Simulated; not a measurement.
Species: cyclobutane, C₄H₈ (charge 0, singlet). SMILES: C1CCC1
Coordinates optimised at B3LYP-D3(BJ)/def2-TZVP:
```xyz
12

C     -0.0021     1.0817     0.1209
C      0.0007    -1.0808     0.1288
C     -1.0806    -0.0019    -0.1307
C      1.0820     0.0010    -0.1189
H      0.0003     1.9568    -0.5289
H     -0.0082     1.4196     1.1583
H      0.0054    -1.9605    -0.5146
H     -0.0045    -1.4112     1.1686
H     -1.9615    -0.0007     0.5111
H     -1.4091    -0.0061    -1.1712
H      1.9558     0.0045     0.5324
H      1.4217    -0.0023    -1.1558
```
Charge 0, spin multiplicity 1.

Wanted: vertical triplet-singlet gap, E(triplet) - E(singlet), in eV. Set-up: dispersion terms only where a functional's name holds one; each state is the SCF solution reached for its charge and spin; UHF or UKS for open shells; 6-31G* and kin with 6d, 5d where marked; non-relativistic; no spin-orbit coupling. Ab initio and DFT rows: single points at B3LYP-D3(BJ) geometries. Levels can end on unlike triplets.

```tsv
species	coefficient	E at B3LYP/6-31G*, Eh	E at wB97M-V/def2-TZVPD, Eh
charge 0, triplet	+1	-156.86752	-156.86988
charge 0, singlet	-1	-157.21299	-157.17262
```

 1 Eh = 27.2114 eV.

Problem. Work the quantity out at each level.

Solution. 
- B3LYP/6-31G*: the sum of coefficient times E is 0.34547 Eh, or 9.401 eV. Result: 9.40 eV. 6-31G* has no diffuse functions, which the Rydberg-like lowest triplet of a saturated hydrocarbon needs, so this gap is too high for the basis's sake and the two levels don't compare the functionals alone.
- wB97M-V/def2-TZVPD: the sum of coefficient times E is 0.30274 Eh, or 8.238 eV. Result: 8.24 eV.
